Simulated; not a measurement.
**Match the barriers**

Saddle point of C2H6FO (charge -1), closed shell ([CH₃F ([CH3][F]) + CH₃O ([CH3][O])]⁻ → [C₂H₆O ([CH3][O][CH3]) + F]⁻; bonds formed: C2–O3; bonds broken: F1–C2), PBE0-D4/def2-TZVPD structure:

```csv
atom,x (Å),y (Å),z (Å)
F1,0.7424,2.7136,-0.4536
C2,0.1186,1.0772,-0.5188
O3,-0.5876,-0.7286,-0.6250
C4,-0.2333,-1.3780,0.5067
H5,-0.4708,1.2188,0.3721
H6,1.1051,0.6506,-0.4426
H7,-0.3265,1.2294,-1.4858
H8,-0.5979,-2.4277,0.5325
H9,-0.6239,-0.9080,1.4465
H10,0.8739,-1.4475,0.6680
```

Program: an electronic-structure code. Basis: def2-TZVPPD, with def2-QZVPPD for the basis limit. Cores are frozen in the correlated methods. B3LYP uses VWN-RPA correlation. Extrapolation: Hartree–Fock as exp(−7.88 √X), correlation as X^−2.97. Four methods, as single points on the PBE0-D4 structures, gave these electronic barriers from the start structure: 20.2, 32.9, 40.0, 79.7 kJ/mol.

The methods were, in alphabetical order, B3LYP-D4, HF, MP2, PBE-D4. Which gave which? (Judge from chemistry; the calculation decides.)

Computed: PBE-D4 20.2; B3LYP-D4 32.9; MP2 40.0; HF 79.7 kJ/mol. For comparison, CCSD(T) at an estimated basis limit (MP2 extrapolated from triple and quadruple zeta, plus CCSD(T) − MP2 in triple zeta) gives 41.5 kJ/mol.

The T1 diagnostic stays at or below 0.019.

Labels in which every atom is bracketed show which atoms are joined, not bond orders.

For scale, one of the runs: CCSD(T)/def2-TZVPPD, 256 basis functions, launched by `dft run in.yaml --threads 4 --pin off --events-out ev --progress --plain --max-ram 9574MiB`. Hardware: 4 CPU threads of a Oxide Virtual Turin-like, shared host. Wall time 2.1 min; peak host memory 6.2 GiB.
